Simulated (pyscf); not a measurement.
PySCF, gas phase, ωB97X-D3(BJ)/def2-SVP geometries.

Q: What are the homolytic bond dissociation enthalpies (298 K) of Cl–HfH(Cl)–Cl (SMILES [Cl][HfH]([Cl])[Cl]) at ωB97M-D3(BJ)/def2-TZVP, weakest first?

A: H–Hf to [Cl–Hf(Cl)–Cl]• + H•: 3.24 eV; Cl–Hf to Cl• + [Cl–HfH–Cl]•: 5.31 eV. Ring and multiple bonds, and those that leave no two simple radicals, are not listed. The radicals are drawn with the spin at the cut bond; how far it spreads was not checked. Left out: the spin-orbit lowering of Cl. Open-shell species with a d-block atom are single-reference here; other states, and whether the spin sits on metal or ligand, were not checked. Elements past Kr carry the def2 core potentials, without spin-orbit coupling.
